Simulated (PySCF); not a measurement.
**[HO2]− (hydroperoxide(1-)) at SCS-MP2/def2-TZVPPD**

Aim: the vertical ionisation energy of [HO2]− (hydroperoxide(1-)) at SCS-MP2/def2-TZVPPD, from 2 runs. The job is set up through a Python script.

The results are computed with PySCF 2.14.0.

4 further runs of the same task are left out: 4 set aside as unsound or not needed.

### Step 1. The molecule

The species is [HO2]− (3 atoms), meant as a singlet with charge -1. As SMILES, `[O-]O`. The shape is that of a GFN2-xTB optimisation.

Bond lengths: O1–O2 1.458 Å, O2–H3 0.963 Å. Angles: O1–O2–H3 100.3°.

### Step 2. A single-point energy at SCS-MP2/def2-TZVPPD

The input, calc.py:

```python
from pyscf import gto, mp

mol = gto.M(
    atom=[
    ('O', (-0.355040, 1.013280, -0.080710)),
    ('O', (-0.244450, -0.436620, -0.180910)),
    ('H', (0.599490, -0.576670, 0.261620)),
],
    max_memory=1860,
    basis='def2-tzvppd',
    verbose=3,
    charge=-1,
)

mf = mol.RHF()
mf.conv_tol = 1e-10
mf.kernel()
if not mf.converged:
    mf = mf.newton().run(mf.mo_coeff, mf.mo_occ)

pt = mp.MP2(mf, frozen=2).run()
e_tot = mf.e_tot + 1.2 * pt.e_corr_os + pt.e_corr_ss / 3
print('E = %.10f Eh' % e_tot)
```

The run is started by

```sh
$ OMP_NUM_THREADS=1 python calc.py
```

Standard output:

```text
converged SCF energy = -150.225041123434
E(RMP2) = -150.732414200848  E_corr = -0.507373077414364
E(SCS-RMP2) = -150.721526673373  E_corr = -0.496485549938853
E = -150.7215266734 Eh
```

Wall time 1.4 s (1 thread of Intel Xeon 6975P-C (Granite Rapids), shared host); peak memory 0.23 GiB.

### Step 3. Doublet neutral HO2

The input, calc.py:

```python
from pyscf import gto, mp

mol = gto.M(
    atom=[
    ('O', (-0.355040, 1.013280, -0.080710)),
    ('O', (-0.244450, -0.436620, -0.180910)),
    ('H', (0.599490, -0.576670, 0.261620)),
],
    basis='def2-tzvppd',
    max_memory=1860,
    verbose=3,
    spin=1,
    charge=0,
)

myscf = mol.UHF()
myscf.conv_tol = 1e-10
myscf.kernel()
if not myscf.converged:
    myscf = myscf.newton().run(myscf.mo_coeff, myscf.mo_occ)

pt = mp.MP2(myscf, frozen=2).run()
etot = myscf.e_tot + 1.2 * pt.e_corr_os + pt.e_corr_ss / 3
print('E(%s) = %.9f' % ('SCS-MP2', etot))
```

The run is started by

```sh
$ OMP_NUM_THREADS=1 python calc.py
```

Standard output:

```text
converged SCF energy = -150.231875560704  <S^2> = 0.80975049  2S+1 = 2.0588837
E(UMP2) = -150.672139959365  E_corr = -0.440264398661518
E(SCS-UMP2) = -150.66443098645  E_corr = -0.432555425746311
E(SCS-MP2) = -150.664430986
```

It took 2.6 s on 1 thread of Intel Xeon 6975P-C (Granite Rapids), shared host; peak memory 0.23 GiB.

### Step 4. Outcome

Level: SCS-MP2/def2-TZVPPD, 2 core orbitals frozen.

| quantity | value |
| --- | --- |
| singlet [HO2]−: total energy | -150.72153 Eh |
| singlet [HO2]−: HOMO energy (Hartree–Fock orbitals) | -2.84 eV |
| singlet [HO2]−: LUMO energy (Hartree–Fock orbitals) | 6.27 eV |
| singlet [HO2]−: HOMO–LUMO gap (to an unbound level, set by the basis) | 9.10 eV |
| singlet [HO2]−: correlation energy (2 core orbitals frozen) | -496.5 mEh |
| doublet neutral HO2: total energy | -150.66443 Eh |
| doublet neutral HO2: dipole moment (Hartree–Fock density) | 1.85 D |
| doublet neutral HO2: HOMO energy (Hartree–Fock orbitals) (highest over α and β) | -13.89 eV |
| doublet neutral HO2: LUMO energy (Hartree–Fock orbitals) (lowest over α and β) | 1.89 eV |
| doublet neutral HO2: correlation energy (2 core orbitals frozen) | -432.6 mEh |
| doublet neutral HO2: ⟨S²⟩ of the reference determinant | 0.810 |
| vertical detachment energy (to the doublet neutral) | 1.554 eV |

In words: The vertical ionisation energy comes to 1.55 eV (36 kcal/mol).
